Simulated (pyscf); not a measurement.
**Multi-bond step: HO–Si(OH)(O–SiH₃)–O–SiH₃ (SMILES O[Si](O)(O[SiH3])O[SiH3]) + HF (SMILES F) + HF (SMILES F) → HO–Si(F)(O–SiH₃)–O–SiH₃ (SMILES O[Si](F)(O[SiH3])O[SiH3]) + H₂O (SMILES O) + HF (SMILES F)**

Gas phase, singlet surface, charge 0. Bonds broken: Si3–O7, H16–F17, H18–F19. Bonds formed: Si3–F17, O7–H18, H16–F19. Structures and frequencies: ωB97X-D3(BJ)/def2-SVP in PySCF.

Transition state (Å):

```xyz
19

Si    -0.3030     1.3149     2.2566
O      0.0284     0.8618     0.6785
Si    -0.4015    -0.3861    -0.2994
O     -1.8798    -0.4870    -1.0043
O      0.5909    -0.1272    -1.6131
Si     1.2095     1.3081    -2.1933
O      0.4223    -1.9094     0.0689
H      0.4512     2.5753     2.4933
H     -1.7543     1.5702     2.4552
H      0.1817     0.2731     3.2030
H     -2.5823    -0.6944    -0.3779
H      0.1775     2.3825    -2.1678
H      2.3876     1.7344    -1.3848
H      1.6504     1.0753    -3.5960
H      1.1972    -2.0489    -0.4926
H     -0.8948    -1.8969     1.9474
F     -1.4520    -1.0478     1.3828
H      0.3183    -2.4172     1.0714
F     -0.1229    -2.6793     2.1765
```

One imaginary mode, 603i cm⁻¹; descent along it reached the two sides named, in the forms told below.

| bond | change | reactant side (Å) | saddle | product side |
|---|---|---|---|---|
| Si3–O7 | breaks | 1.695 | 1.771 | 1.875 |
| H16–F17 | breaks | 0.957 | 1.162 | 1.534 |
| H18–F19 | breaks | 0.971 | 1.218 | 1.601 |
| Si3–F17 | forms | 3.2 | 2.091 | 1.784 |
| O7–H18 | forms | 1.532 | 1.129 | 0.996 |
| H16–F19 | forms | 1.536 | 1.123 | 0.961 |

Electronic energies relative to the separated reactants (kcal/mol):

```
level                   barrier  reaction energy  reverse barrier
----------------------  -------  ---------------  ---------------
ωB97X-D3(BJ)/def2-TZVP     -5.9             -9.4              3.4
PBE/def2-TZVP             -10.0            -10.4              0.4
r²SCAN/def2-TZVP          -11.3            -10.5             -0.8
B3LYP-D3(BJ)/def2-TZVP     -7.1            -10.2              3.1
PBE0-D3(BJ)/def2-TZVP      -8.6             -9.4              0.8
M06-2X/def2-TZVP           -8.6             -9.4              0.8
ωB97M-D3(BJ)/def2-TZVP     -6.5             -9.9              3.3
HF/def2-TZVP               17.8            -11.9             29.7
```

With ωB97M-D3(BJ)/def2-TZVP energies and thermal terms (ideal gas, 1 atm, RRHO with modes under 100 cm⁻¹ raised to 100, one conformer, R ln 2 for chiral ones without a mode under 150 cm⁻¹), in kcal/mol:

```tsv
T (K)	ΔH‡	ΔG‡	ΔH	ΔG
298	-6.2	16.5	-9.4	-10.1
600	-6.9	39.9	-9.9	-10.7
900	-6.4	63.2	-10.4	-10.9
1200	-5.2	86.2	-10.9	-11.0
```

On the reactant side the descent ends in a bound adduct (not fully relaxed), 22.8 kcal/mol under the separated species and 16.9 kcal/mol under the saddle at ωB97X-D3(BJ)/def2-TZVP. On the product side the descent ends in an adduct with a O–Si contact, 1.0 kcal/mol under the separated species and 4.4 kcal/mol under the saddle at ωB97X-D3(BJ)/def2-TZVP. At ωB97X-D3(BJ), PBE, r²SCAN, B3LYP-D3(BJ), PBE0-D3(BJ), M06-2X, ωB97M-D3(BJ) the saddle lies under the separated reactants, which points to a path from their complex (located at ωB97X-D3(BJ) alone). At r²SCAN this geometry, another level's saddle, lies 0.8 kcal/mol under the separated products; this doesn't show that the barrier from the product adduct vanishes. What is counted as broken (O–Si) persists as a longer contact in the product adduct; parting that adduct is a step of its own. This is the saddle that the search found; another between the same sides may lie lower.
